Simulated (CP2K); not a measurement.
# RM1 run of CHCl2FO (SMILES OC(F)(Cl)Cl)

Aim: the energy change on altering one bond length of CHCl2FO at RM1, from 2 runs. 

The calculation is run with CP2K 2026.2.

2 further runs of the same task are left out: 2 set aside as unsound or not needed.

## Step 1: The system as given

CHCl2FO: 6 atoms, total charge 0, spin state singlet. SMILES: `OC(F)(Cl)Cl`. The shape is that of a GFN2-xTB optimisation. This is one conformer, not always the lowest.

Bond lengths: O1–C2 1.331 Å, C2–F3 1.333 Å, C2–Cl4 1.805 Å, C2–Cl5 1.804 Å, O1–H6 0.967 Å. Angles: O1–C2–F3 108.5°, O1–C2–Cl4 112.6°, O1–C2–Cl5 112.6°, F3–C2–Cl4 107.7°, F3–C2–Cl5 107.7°, Cl4–C2–Cl5 107.6°, C2–O1–H6 112.6°.

## Step 2: A single-point energy at RM1

job.inp reads:

```
&GLOBAL
   PROJECT job
   RUN_TYPE ENERGY
   PRINT_LEVEL MEDIUM
&END GLOBAL
&FORCE_EVAL
   METHOD Quickstep
   &DFT
      CHARGE 0
      MULTIPLICITY 1
      &QS
         METHOD RM1
         EPS_DEFAULT 1.0E-10
         &SE
            &COULOMB
               CUTOFF [angstrom] 50
               RC_RANGE [angstrom] 0
            &END COULOMB
            &EXCHANGE
               CUTOFF [angstrom] 50
               RC_RANGE [angstrom] 0
            &END EXCHANGE
         &END SE
      &END QS
      &POISSON
         PERIODIC NONE
         POISSON_SOLVER ANALYTIC
      &END POISSON
      &SCF
         SCF_GUESS ATOMIC
         EPS_SCF 1.0E-06
         MAX_SCF 150
         ADDED_MOS 4
         &DIAGONALIZATION
            ALGORITHM STANDARD
         &END DIAGONALIZATION
         &MIXING
            METHOD DIRECT_P_MIXING
            ALPHA 0.4
         &END MIXING
      &END SCF
      &PRINT
         &MOMENTS
            PERIODIC F
            REFERENCE COM
            MAX_MOMENT 1
         &END MOMENTS
         &MO ON
            ENERGIES T
            OCCUPATION_NUMBERS T
            NDIGITS 6
            &EACH
               QS_SCF 0
            &END EACH
            ADD_LAST NUMERIC
         &END MO
         &HIRSHFELD OFF
         &END HIRSHFELD
      &END PRINT
   &END DFT
   &SUBSYS
      &CELL
         ABC [angstrom] 10.7 10.8 10.3
         PERIODIC NONE
      &END CELL
      &COORD
         O      0.210930    -0.182750     1.111530
         C     -0.262890     0.063210    -0.107410
         F     -1.568970     0.313480    -0.010360
         Cl    -0.055620    -1.335880    -1.228350
         Cl     0.514220     1.498170    -0.877510
         H      1.162320    -0.356230     1.112090
      &END COORD
      &TOPOLOGY
         &CENTER_COORDINATES
         &END CENTER_COORDINATES
      &END TOPOLOGY
   &END SUBSYS
&END FORCE_EVAL
```

Launch:

```bash
OMP_NUM_THREADS=1 cp2k.psmp job.inp > job.out
```

What it wrote:

```text
CP2K| version string:                                       CP2K version 2026.2
[...]
 GLOBAL| Method name                                                        CP2K
[...]
 GLOBAL| Run type                                                         ENERGY
[...]
                             - Atoms:                                          6
[...]
                             - Spherical basis functions:                     21
[...]
 Number of electrons:                                                         32
[...]
     1 P_Mix/Diag. 0.40E+00    0.0     0.75835736       -58.2155277121 -5.82E+01
[...]
    16 DIIS/Diag.  0.16E-06    0.0     0.00000019       -62.9145254264 -3.38E-12
  *** SCF run converged in    16 steps ***
  Core-core repulsion energy [eV]:                           2497.12993396939009
  Core Hamiltonian energy [eV]:                             -2841.53549813650307
  Two-electron integral energy [eV]:                        -2735.17147472681472
  Electronic energy [eV]:                                   -4209.12123549991065
  Total energy [eV]:                                        -1711.99130153052079
  Atomic reference energy [eV]:                              1706.99023375995353
  Heat of formation [kcal/mol]:                              -115.32737167109872
[...]
 SE_DIPOLE| Moment [Debye]         -1.72830678       0.46528891      -1.20683466
 SE_DIPOLE| Derivative [a.u.]       0.00000000       0.00000000       0.00000000
 ENERGY| Total FORCE_EVAL ( QS ) energy [hartree]            -62.914525426388209
[...]
```

It took 0.84 s on 1 thread of Intel Xeon 6975P-C (Granite Rapids), shared host; peak memory 0.18 GiB.

## Step 3: The distorted shape

qs.inp reads:

```
&GLOBAL
  PROJECT qs
  RUN_TYPE ENERGY
  PRINT_LEVEL MEDIUM
&END GLOBAL

&FORCE_EVAL
  METHOD QS
  &DFT
    &QS
      METHOD RM1
      EPS_DEFAULT 1.0E-10
      &SE
        &COULOMB
          CUTOFF [angstrom] 50
          RC_RANGE [angstrom] 0
        &END COULOMB
        &EXCHANGE
          CUTOFF [angstrom] 50
          RC_RANGE [angstrom] 0
        &END EXCHANGE
      &END SE
    &END QS
    &POISSON
      PERIODIC NONE
      POISSON_SOLVER ANALYTIC
    &END POISSON
    &SCF
      SCF_GUESS ATOMIC
      EPS_SCF 1.0E-06
      MAX_SCF 150
      ADDED_MOS 4
      &DIAGONALIZATION
        ALGORITHM STANDARD
      &END DIAGONALIZATION
      &MIXING
        METHOD DIRECT_P_MIXING
        ALPHA 0.4
      &END MIXING
    &END SCF
    &PRINT
      &MOMENTS
        PERIODIC F
        REFERENCE COM
        MAX_MOMENT 1
      &END MOMENTS
      &MO ON
        ENERGIES T
        OCCUPATION_NUMBERS T
        NDIGITS 6
        &EACH
          QS_SCF 0
        &END EACH
        ADD_LAST NUMERIC
      &END MO
      &HIRSHFELD OFF
      &END HIRSHFELD
    &END PRINT
  &END DFT
  &SUBSYS
    &CELL
      ABC 10.9 10.8 10.8
      PERIODIC NONE
    &END CELL
    &COORD
      O      0.376777    -0.268841     1.538184
      C     -0.262890     0.063210    -0.107410
      F     -1.568970     0.313480    -0.010360
      Cl    -0.055620    -1.335880    -1.228350
      Cl     0.514220     1.498170    -0.877510
      H      1.328167    -0.442321     1.538744
    &END COORD
    &TOPOLOGY
      &CENTER_COORDINATES
      &END CENTER_COORDINATES
    &END TOPOLOGY
  &END SUBSYS
&END FORCE_EVAL
```

Launch:

```bash
OMP_NUM_THREADS=1 cp2k.psmp -i qs.inp > qs.out 2>&1
```

What it wrote:

```text
CP2K| version string:                                       CP2K version 2026.2
[...]
 GLOBAL| Method name                                                        CP2K
[...]
 GLOBAL| Run type                                                         ENERGY
[...]
                             - Atoms:                                          6
[...]
                             - Spherical basis functions:                     21
[...]
 Number of electrons:                                                         32
[...]
     1 P_Mix/Diag. 0.40E+00    0.0     0.79582344       -58.4803820238 -5.85E+01
[...]
    16 DIIS/Diag.  0.20E-06    0.0     0.00000087       -62.8227668330 -5.56E-11
  *** SCF run converged in    16 steps ***
  Core-core repulsion energy [eV]:                           2354.83454642987817
  Core Hamiltonian energy [eV]:                             -2826.97371279710933
  Two-electron integral energy [eV]:                        -2474.71051371070098
  Electronic energy [eV]:                                   -4064.32896965246027
  Total energy [eV]:                                        -1709.49442322258164
  Atomic reference energy [eV]:                              1706.99023375995353
  Heat of formation [kcal/mol]:                               -57.74798545843620
[...]
 SE_DIPOLE| Moment [Debye]         -1.29403378       0.22775425       0.05693650
 SE_DIPOLE| Derivative [a.u.]       0.00000000       0.00000000       0.00000000
 ENERGY| Total FORCE_EVAL ( QS ) energy [hartree]            -62.822766832959033
[...]
```

Run time: 0.84 s. Hardware: 1 thread of Intel Xeon 6975P-C (Granite Rapids), shared host; peak memory 0.18 GiB.

## Step 4: Results

Level: RM1.

| quantity | value |
| --- | --- |
| first shape: total energy | -62.91453 Eh |
| first shape: dipole moment | 2.16 D |
| first shape: HOMO energy | -11.86 eV |
| first shape: LUMO energy | -1.63 eV |
| first shape: HOMO–LUMO gap | 10.23 eV |
| first shape: heat of formation | -115.3 kcal/mol |
| distorted shape: total energy | -62.82277 Eh |
| distorted shape: dipole moment | 1.32 D |
| distorted shape: HOMO energy | -12.04 eV |
| distorted shape: LUMO energy | -2.16 eV |
| distorted shape: HOMO–LUMO gap | 9.88 eV |
| distorted shape: heat of formation | -57.7 kcal/mol |
| energy change with the O1–C2 bond stretched from 1.331 to 1.796 Å | 2.497 eV |

With the O1–C2 bond stretched from 1.331 to 1.796 Å the energy rises by 2.50 eV (58 kcal/mol). The first shape isn't relaxed at this level, so the change isn't measured from a minimum.
